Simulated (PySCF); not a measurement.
# Structure from NMR data

An unknown has the formula C₄H₅F. Its calculated NMR data are:

¹H NMR (400 MHz, computed): δ 7.01 (dtt, J = 5.9, 3.8, 2.2 Hz, 1H), 5.53 (m, 2H), 1.28 (m, 2H).

¹³C{¹H} NMR (computed): δ 124.3 (C, d, J = 22.8 Hz), 109.0 (CH, d, J = 8.4 Hz), 82.5 (CH2, d, J = 251.2 Hz), 10.3 (CH2, d, J = 8.5 Hz).

All values are calculated (PySCF 2.14): PBE0/pcSseg-1 with gauge-including orbitals, PBE0-D3(BJ)/def2-SVP geometry, spin–spin couplings from B3LYP/pcJ-1 (spin–dipole term only in couplings to heteroatoms). Relativity neglected, no solvent model, one conformer, fast rotation and ring inversion assumed for equivalent nuclei.

References, each an isolated molecule treated in the same way: ¹H (σ = 31.27 ppm), ¹³C (σ = 184.41 ppm) vs TMS.

Task: Which candidate is it?
A. FCC1=CC1
B. C=CC(=C)F
C. CC#CCF
D. F[C@H]1C=CC1
E. C=C=CCF

Result: A. 

The formula gives 2 degrees of unsaturation (1 ring in the answer). 4 carbon signals for 4 carbons: no two carbons are equivalent. Carbon types of the structure: 1 × C, 1 × CH, 2 × CH2, which accounts for all hydrogens. δC 124.3: fully substituted alkene carbon; the olefinic region. δC 109.0: alkene CH; an sp2 carbon of a C=C bond. δC 82.5: allylic sp3 CH2 bonded to F; deshielded by the electronegative neighbour. δH 7.01: hydrogen on an alkene CH; a vinylic proton, deshielded by the sp2 carbon and the C=C anisotropy. δH 5.53: hydrogen on an allylic sp3 CH2 bonded to F; its carbon carries F, hence the downfield position.

The others: C=CC(=C)F would give 5 signals for carbon-bound and other non-exchanging H, not 3; F[C@H]1C=CC1 would give 5 signals for carbon-bound and other non-exchanging H, not 3; CC#CCF would give 2 signals for carbon-bound and other non-exchanging H, not 3; C=C=CCF has carbons computed at 223.2, 94.1, 82.7, 80.6.

Common functionals overestimate the size of one-bond C–F couplings by tens of Hz; these are unscaled. Splittings below 1 Hz are ignored in the labels, and close J values are merged. Unscaled 3J(H,H) at this level run about 10 % above measured values. Shifts are as computed. Against solution values, carbons near 30 ppm lie about +2 ppm off and those near 130 ppm about +5 ppm. Of 1211 compounds with measured shifts, 218 miss one by over three times the rms of a fit or turn the order of signals round; such compounds aren't used in these exercises.

Wall time of the runs with 10 atoms in the input: PBE0/pcSseg-1 NMR shielding (5 runs), 5.8 to 6.7 s each; B3LYP/pcJ-1 indirect spin-spin coupling, 14 s. They ran on one thread of Arm Neoverse V1 (where recorded). This isn't a like-for-like benchmark. Some hosts were shared with other jobs.
